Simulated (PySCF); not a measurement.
# CF (SMILES [C]F): UB3LYP/6-31G(d) (spherical functions)

What is the vertical doublet–quartet gap of CF at UB3LYP/6-31G* (spherical functions)? 

The results are computed with PySCF 2.14.0.

4 further runs of the same task are left out: 4 set aside as unsound or not needed. Runs told in other sessions of the task aren't counted.

## (1) The molecule

CF has 2 atoms, charge 0, and is taken as a doublet. SMILES: `[C]F`. The coordinates come from a GFN2-xTB relaxation.

Bond lengths: C1–F2 1.274 Å.

## (2) The energy at UB3LYP/6-31G(d) (spherical functions)

Contents of calc.py:

```python
from pyscf import gto, dft

mol = gto.M(
    atom='C 0.000000 0.000000 0.000000; F 0.000000 0.000000 1.274400',
    verbose=4,
    spin=1,
    max_memory=1860,
    basis='6-31g*',
)

calc0 = dft.UKS(mol)
calc0.xc = 'b3lyp'
calc0.conv_tol = 1e-10
calc0.grids.level = 5
calc0.kernel()
if not calc0.converged:
    calc0 = calc0.newton().run(calc0.mo_coeff, calc0.mo_occ)

e_tot = calc0.e_tot
print('E(%s) = %.9f' % ('B3LYP', e_tot))
```

On the command line:

```console
$ OMP_NUM_THREADS=1 python calc.py
```

The program printed:

```text
PySCF version 2.14.0

[INPUT] num. atoms = 2
[INPUT] num. electrons = 15
[INPUT] charge = 0
[INPUT] spin (= nelec alpha-beta = 2S) = 1
[INPUT] symmetry False subgroup None
[INPUT] Mole.unit = angstrom
[INPUT] Symbol           X                Y                Z      unit          X                Y                Z       unit  Magmom
[INPUT]  1 C      0.000000000000   0.000000000000   0.000000000000 AA    0.000000000000   0.000000000000   0.000000000000 Bohr   0.0
[INPUT]  2 F      0.000000000000   0.000000000000   1.274400000000 AA    0.000000000000   0.000000000000   2.408266973146 Bohr   0.0

nuclear repulsion = 22.4227631745763
number of shells = 12
number of NR pGTOs = 54
number of NR cGTOs = 28
basis = 6-31g*
ecp = {}

[... 32 lines left out ...]
[... the frontier-level lines of each cycle are left out ...]
[... 44 lines left out ...]
converged SCF energy = -137.77420270856  <S^2> = 0.75257577  2S+1 = 2.0025741
E(B3LYP) = -137.774202709
```

Wall time 3 s (1 thread of Arm Neoverse V1, shared host); peak memory 0.2 GiB.

## (3) The quartet, same level

Contents of calc.py:

```python
from pyscf import gto, dft

mol = gto.Mole()
mol.atom = 'C 0.000000 0.000000 0.000000; F 0.000000 0.000000 1.274400'
mol.charge = 0
mol.verbose = 3
mol.spin = 3
mol.basis = '6-31g*'
mol.max_memory = 1860
mol.build()

mf = dft.UKS(mol, xc='b3lyp')
mf.grids.level = 5
mf.conv_tol = 1e-10
mf.kernel()
if not mf.converged:
    mf = mf.newton().run(mf.mo_coeff, mf.mo_occ)

etot = mf.e_tot
print(f'total energy: {etot:.8f} hartree')
```

On the command line:

```console
$ OMP_NUM_THREADS=1 python calc.py
```

The program printed:

```text
WARN: HOMO -0.100342157185521 >= LUMO -0.37448767902153

WARN: HOMO -0.241980830361857 >= LUMO -0.272075846239581

WARN: HOMO -0.225873714676364 >= LUMO -0.235851281469857

WARN: HOMO -0.212630198164954 >= LUMO -0.213190811873841

converged SCF energy = -137.63560602972  <S^2> = 3.7522251  2S+1 = 4.0011124
total energy: -137.63560603 hartree
```

Wall time 2.8 s (1 thread of Arm Neoverse V1, shared host); peak memory 0.2 GiB.

## (4) Outcome

At UB3LYP/6-31G* (spherical functions):

| quantity | value |
| --- | --- |
| doublet: total energy | -137.77420 Eh |
| doublet: dipole moment | 0.79 D |
| doublet: HOMO energy (highest over α and β) | -5.44 eV |
| doublet: LUMO energy (lowest over α and β) | -2.48 eV |
| doublet: ⟨S²⟩ | 0.753 |
| quartet: total energy | -137.63561 Eh |
| quartet: dipole moment | 0.51 D |
| quartet: HOMO energy (highest over α and β) | -5.92 eV |
| quartet: LUMO energy (lowest over α and β) | -5.81 eV |
| quartet: ⟨S²⟩ | 3.752 |
| vertical energy of the quartet above the doublet | 3.771 eV |

At this shape the quartet lies 3.77 eV (87 kcal/mol) above the doublet.
